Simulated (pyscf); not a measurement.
Four-centre exchange: H₃C–InH₂ (SMILES [CH3][InH2]) + HO–SiH₃ (SMILES O[SiH3]) → H₃C–InH–O–SiH₃ (SMILES [CH3][InH][O][SiH3]) + H₂ (SMILES [H][H])

Gas phase, singlet surface, charge 0. Bonds broken: In2–H6, O8–H10. Bonds formed: In2–O8, H6–H10. Single points on ωB97X-D3(BJ)/def2-SVP structures (PySCF, gas phase).

Transition state (Å):

```xyz
13

C     -1.6372    -1.9426    -0.7625
In    -0.6620    -1.1090     0.9430
H     -0.9664    -2.6271    -1.3028
H     -1.9367    -1.1265    -1.4353
H     -2.5347    -2.5022    -0.4590
H     -1.8175     0.4297     1.6280
H      0.2899    -1.6514     2.2585
O     -0.0188     0.9388     0.4318
Si     1.3601     1.8427     0.6344
H     -1.0816     0.9127     1.1398
H      1.2607     3.1360    -0.1021
H      1.6068     2.1403     2.0792
H      2.5297     1.0751     0.1078
```

One imaginary mode, 1277i cm⁻¹; descent along it reached the two sides named, in the forms told below.

```
bond    change  reactant side (Å)  saddle  product side
------  ------  -----------------  ------  ------------
In2–H6  breaks              1.742   2.043           2.8
O8–H10  breaks              0.965   1.277           2.8
In2–O8   forms              2.388   2.206         2.019
H6–H10   forms                3.0   1.007         0.763
```

Electronic energies relative to the separated reactants (kcal/mol):

```tsv
level	barrier	reaction energy	reverse barrier
ωB97X-D3(BJ)/def2-TZVP	5.9	-13.7	19.6
PBE/def2-TZVP	4.5	-11.0	15.5
r²SCAN/def2-TZVP	3.3	-13.2	16.5
B3LYP-D3(BJ)/def2-TZVP	6.0	-12.8	18.8
PBE0-D3(BJ)/def2-TZVP	5.7	-10.6	16.2
M06-2X/def2-TZVP	4.6	-15.3	20.0
ωB97M-D3(BJ)/def2-TZVP	8.9	-10.3	19.2
HF/def2-TZVP	21.9	-7.3	29.2
```

With ωB97M-D3(BJ)/def2-TZVP energies and thermal terms (ideal gas, 1 atm, RRHO with modes under 100 cm⁻¹ raised to 100, one conformer), in kcal/mol:

```tsv
T (K)	ΔH‡	ΔH
298	7.7	-11.9
600	7.9	-10.9
900	8.5	-10.1
1200	9.2	-9.6
```

On the reactant side the descent ends in an adduct with a In–O contact, 13.5 kcal/mol under the separated species and 19.4 kcal/mol under the saddle at ωB97X-D3(BJ)/def2-TZVP. What is counted as formed (In–O) is already present as a longer contact in the reactant adduct; forming that adduct is a step of its own. At the saddle there is also a short H–In contact that neither side keeps. This is the saddle that the search found; another between the same sides may lie lower. Elements past Kr carry the def2 core potentials, without spin-orbit coupling.
